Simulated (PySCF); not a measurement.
```xyz
12

C     -1.0538    -0.1987    -0.1573
C      0.2674    -0.8017    -0.6787
C      1.0170     0.3744    -0.0183
C     -0.2306     0.6260     0.8542
H     -1.5239     0.4401    -0.9050
H     -1.8052    -0.8821     0.2351
H      0.3766    -0.9352    -1.7537
H      0.4962    -1.7475    -0.1874
H      1.1824     1.1891    -0.7233
H      1.9568     0.1590     0.4877
H     -0.1547     0.1183     1.8158
H     -0.5282     1.6584     1.0309
```

Charge 0, multiplicity 1.

Question: Give the Mulliken and meta-Löwdin atomic charges from CAM-B3LYP-D3(BJ)/def2-TZVP (PySCF).

Answer: 
```
atom  Mulliken (e)  meta-Löwdin (e)
----  ------------  ---------------
C1           -0.19            -0.20
C2           -0.19            -0.20
C3           -0.19            -0.20
C4           -0.19            -0.20
H5            0.10             0.10
H6            0.10             0.10
H7            0.10             0.10
H8            0.10             0.10
H9            0.10             0.10
H10           0.10             0.10
H11           0.10             0.10
H12           0.10             0.10
```
